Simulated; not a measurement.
Isomers of C3H5N, relaxed with PBE0-D4/def2-TZVP; electronic energies, one conformer each and not always the lowest. Functionals use def2-TZVPP; CBS adds triple-zeta CCSD(T) − MP2 to the MP2 limit of def2-TZVPP and def2-QZVPP.

Task: Order them by energy at frozen-core CCSD(T)/CBS, lowest first. (Estimate.)
A. `NC1C=C1`
B. `C=C=NC`
C. `C1=CNC1`
D. `CC1C=N1`
E. `[C-]#[N+]CC`
F. `CN1C=C1`
G. `CCC#N`

Result: G (0.0 kJ/mol), E (92.3 kJ/mol), B (136.9 kJ/mol), C (172.7 kJ/mol), D (184.9 kJ/mol), A (241.6 kJ/mol), F (354.9 kJ/mol).

Task: How do ωB97M-V, B3LYP-D4, PBE-D4, MP2/CBS(def2) place them (kJ/mol, against `CCC#N`)? (Estimate.)

Result: the program gave:
| isomer | ωB97M-V | B3LYP-D4 | PBE-D4 | MP2/CBS(def2) |
| --- | --- | --- | --- | --- |
| `C=C=NC` | 126.9 | 111.5 | 101.4 | 144.7 |
| `CN1C=C1` | 353.9 | 356.6 | 332.0 | 359.8 |
| `CC1C=N1` | 180.5 | 186.3 | 164.2 | 187.3 |
| `C1=CNC1` | 168.3 | 174.2 | 147.8 | 176.5 |
| `[C-]#[N+]CC` | 85.6 | 89.0 | 95.4 | 103.0 |
| `NC1C=C1` | 236.7 | 242.8 | 219.3 | 241.6 |

B3LYP here is the variant with VWN-RPA as its local correlation; programs differ in this.

Wall-clock times of runs on species here (9 atoms): PBE-D4/def2-TZVPP single point (7 runs), 1.3 to 4 s each; PBE0-D4/def2-TZVP vibrational analysis (7 runs), 50 s to 2.6 min each. They ran on 2 to 4 threads of various Arm Neoverse processors. The hosts were shared, and the program was a development build.
